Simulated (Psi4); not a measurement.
# MP2/def2-TZVPPD run of AlH (SMILES [AlH])

What is the vertical ionisation energy of AlH at MP2/def2-TZVPPD? 

The results are computed with Psi4 1.11.

2 further runs of the same task are left out: 2 set aside as unsound or not needed.

## Step 1: The structure to begin with

The species is AlH (2 atoms), meant as a singlet with charge 0. As SMILES, `[AlH]`. The shape is that of a PBE0-D4/def2-TZVP optimisation.

Bond lengths: Al1–H2 1.665 Å.

## Step 2: The energy at MP2/def2-TZVPPD

Contents of run.py:

```python
import psi4

psi4.set_memory('1600 MB')
psi4.set_num_threads(1)
psi4.core.set_output_file('alh.out', False)

molecule = psi4.geometry("""
0 1
Al
H 1 1.66475
symmetry c1
""")

psi4.set_options({
    'basis': 'def2-TZVPPD',
    'reference': 'rhf',
    'puream': True,
    'e_convergence': 1e-09,
    'd_convergence': 1e-08,
    'scf_type': 'pk',
    'num_frozen_docc': 5,
    'mp2_type': 'conv',
})

E = psi4.energy("mp2", molecule=molecule)
print(f'total energy {E:.8f} hartree = {E * 27.211386:.5f} eV')
```

Command:

```sh
python run.py
```

alh.out:

```text
[...]
  Running in c1 symmetry.
[...]
  Nuclear repulsion =    4.132334427817991
[...]
  Multiplicity = 1
[...]
  Nalpha       = 7
  Nbeta        = 7
[...]
    Number of basis functions: 65
[...]
   @RHF iter   1:  -242.45374190416396   -5.52386e-01   1.80750e-03 ADIIS/DIIS
[...]
   @RHF iter   8:  -242.45793538680942   -3.75451e-11   8.08055e-09 DIIS
[...]
    Orbital Energies [Eh]
    ---------------------
    Doubly Occupied:
       1A    -58.489664     2A     -4.901583     3A     -3.210901
       4A     -3.210901     5A     -3.209819     6A     -0.494078
       7A     -0.289243
[...]
  @RHF Final Energy:  -242.45793538680942
   => Energetics <=
    Nuclear Repulsion Energy =              4.1323344278179910
    One-Electron Energy =                -345.5681620810689196
    Two-Electron Energy =                  98.9778922664415290
    Total Energy =                       -242.4579353868094245
[...]
 Multipole Moments:
 ------------------------------------------------------------------------------------
     Multipole            Electronic (a.u.)      Nuclear  (a.u.)        Total (a.u.)
 ------------------------------------------------------------------------------------
 L = 1.  Multiply by 2.5417464519 to convert [e a0] to [Debye]
 Dipole X            :          0.0000000            0.0000000            0.0000000
 Dipole Y            :          0.0000000            0.0000000            0.0000000
 Dipole Z            :         -1.5498814            1.5600499            0.0101685
 Magnitude           :                                                    0.0101685
[...]
	SCS-MP2 Total Energy (a.u.)        :  -242.52989838210669
	SOS-MP2 Total Energy (a.u.)        :  -242.52882322844096
	SCSN-MP2 Total Energy (a.u.)       :  -242.46361219816464
[...]
	SOS-PI-MP2 Total Energy (a.u.)     :  -242.54063786871288
[...]
	MP2 Total Energy (a.u.)            :  -242.52023404916633
[...]
```

Standard output:

```text
total energy -242.52023405 hartree = -6599.31170 eV
```

Run time: 1.6 s. Hardware: 1 thread of Intel Xeon 6975P-C (Granite Rapids), shared host; peak memory 0.26 GiB.

## Step 3: The doublet cation at the same level

Contents of alh.in:

```
memory 1600 MB

molecule {
  1 2
  Al     0.000000     0.000000    -0.025640
  H      0.000000     0.000000     1.639110
  symmetry c1
  no_reorient
  no_com
}

set basis def2-TZVPPD
set reference uhf
set puream true
set e_convergence 1e-09
set d_convergence 1e-08
set scf_type pk
set num_frozen_docc 5
set mp2_type conv
set maxiter 100

energy("mp2")
print_variables()
```

Command:

```sh
psi4 alh.in alh.out -n 1
```

alh.out:

```text
[...]
  Running in c1 symmetry.
[...]
  Nuclear repulsion =    4.132334427817991
[...]
  Multiplicity = 2
[...]
  Nalpha       = 7
  Nbeta        = 6
[...]
    Number of basis functions: 65
[...]
   @UHF iter   1:  -242.15893663083227   -2.57581e-01   2.36812e-03 ADIIS/DIIS
[...]
   @UHF iter  12:  -242.19138853823418   -2.61480e-12   3.51949e-09 DIIS
[...]
   @S^2 Observed:                7.853362835E-01
[...]
    Orbital Energies [Eh]
    ---------------------
    Alpha Occupied:
       1A    -58.817034     2A     -5.226193     3A     -3.536379
       4A     -3.533546     5A     -3.533546     6A     -0.802415
       7A     -0.621737
    Alpha Virtual:
       8A     -0.206972     9A     -0.206972    10A     -0.094569
      11A     -0.091932    12A     -0.045358    13A     -0.045358
      14A     -0.041912    15A     -0.041912    16A     -0.006841
      17A      0.035420    18A      0.095378    19A      0.095378
      20A      0.106212    21A      0.106212    22A      0.133022
      23A      0.133022    24A      0.135846    25A      0.180189
[...]
  @UHF Final Energy:  -242.19138853823418
   => Energetics <=
    Nuclear Repulsion Energy =              4.1323344278179910
    One-Electron Energy =                -341.2545629710581920
    Two-Electron Energy =                  94.9308400050060470
    Total Energy =                       -242.1913885382341789
  UHF NO Occupations:
  HONO-2 :    5  A 1.9999931
  HONO-1 :    6  A 1.9821864
[...]
 Multipole Moments:
 ------------------------------------------------------------------------------------
     Multipole            Electronic (a.u.)      Nuclear  (a.u.)        Total (a.u.)
 ------------------------------------------------------------------------------------
 L = 1.  Multiply by 2.5417464519 to convert [e a0] to [Debye]
 Dipole X            :          0.0000000            0.0000000            0.0000000
 Dipole Y            :          0.0000000            0.0000000            0.0000000
 Dipole Z            :         -2.5946132            2.4675855           -0.1270278
 Magnitude           :                                                    0.1270278
[...]
	SCS-MP2 Total Energy (a.u.)        :  -242.23009014533895
	SOS-MP2 Total Energy (a.u.)        :  -242.23288427984971
	SCSN-MP2 Total Energy (a.u.)       :  -242.19348916307362
[...]
	SOS-PI-MP2 Total Energy (a.u.)     :  -242.23607625997397
[...]
	MP2 Total Energy (a.u.)            :  -242.22450187631748
[...]
```

Wall time 1.7 s (1 thread of Intel Xeon 6975P-C (Granite Rapids), shared host); peak memory 0.27 GiB.

## Step 4: What came out

At MP2/def2-TZVPPD, 5 core orbitals frozen:

| quantity | value |
| --- | --- |
| singlet AlH: total energy | -242.52023 Eh |
| singlet AlH: HOMO energy (Hartree–Fock orbitals) | -7.87 eV |
| singlet AlH: LUMO energy (Hartree–Fock orbitals) | 0.82 eV |
| singlet AlH: HOMO–LUMO gap (Hartree–Fock orbitals) | 8.69 eV |
| singlet AlH: correlation energy (5 core orbitals frozen) | -62.3 mEh |
| doublet cation: total energy | -242.22450 Eh |
| doublet cation: HOMO energy (Hartree–Fock orbitals) (highest over α and β) | -16.92 eV |
| doublet cation: LUMO energy (Hartree–Fock orbitals) (lowest over α and β) | -6.73 eV |
| doublet cation: correlation energy (5 core orbitals frozen) | -33.1 mEh |
| doublet cation: ⟨S²⟩ of the reference determinant | 0.785 |
| vertical ionisation energy (to the doublet cation) | 8.047 eV |

In words: The vertical ionisation energy comes to 8.05 eV (776 kJ/mol).
